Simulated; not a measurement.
# Structure relaxation of B2W

Computed with an electronic-structure code, DFT PBE, scalar-relativistic, plane waves, PAW. Cutoff 420 eV, Γ-centred k mesh, Gaussian smearing, no spin polarisation in the final step.

A relaxed cell is given with its space group left out.

```
CELL_PARAMETERS angstrom
-1.37933 1.37933 3.74830
1.37933 -1.37933 3.74830
1.37933 1.37933 -3.74830
ATOMIC_POSITIONS crystal
B 0.69823 0.69823 0.00000
B 0.30177 0.30177 0.00000
W 0.00000 0.00000 0.00000
```

Formation energies are uncorrected and refer to the elements' standard structures at the same level.

Q: What space group does it have?

A: I4/mmm (No. 139). Conventional cell: a = 2.759 Å, c = 7.497 Å. Around B lie 4 B at 2.10 Å, 1 W at 2.26 Å and 4 W at 2.45 Å; W is coordinated by 2 B at 2.26 Å, 8 B at 2.45 Å and 4 W at 2.76 Å.

Q: How far does it lie from the elements in energy?

A: 0.51 eV/atom.

Q: Is it a metal?

A: Yes, bands cross the Fermi level on the 24×24×24 mesh.

The final run used a 24×24×24 mesh on its 3-atom cell and 0.10 eV smearing. The k mesh leaves about 4 meV/atom of noise in metals. Spin–orbit coupling is left out. The cell came from a trial start, so B2W may not exist in this structure.

Cost: 5 timed runs behind this took 0.82 s to 1.7 min of wall time each (median 3.5 s), on 1 to 8 threads (processor not recorded). For example: PBE single point, 1.3 s on one thread; PBE cell relaxation (2 runs), 13 s to 1.7 min each on one thread. This isn't a like-for-like benchmark. The program was a development build.
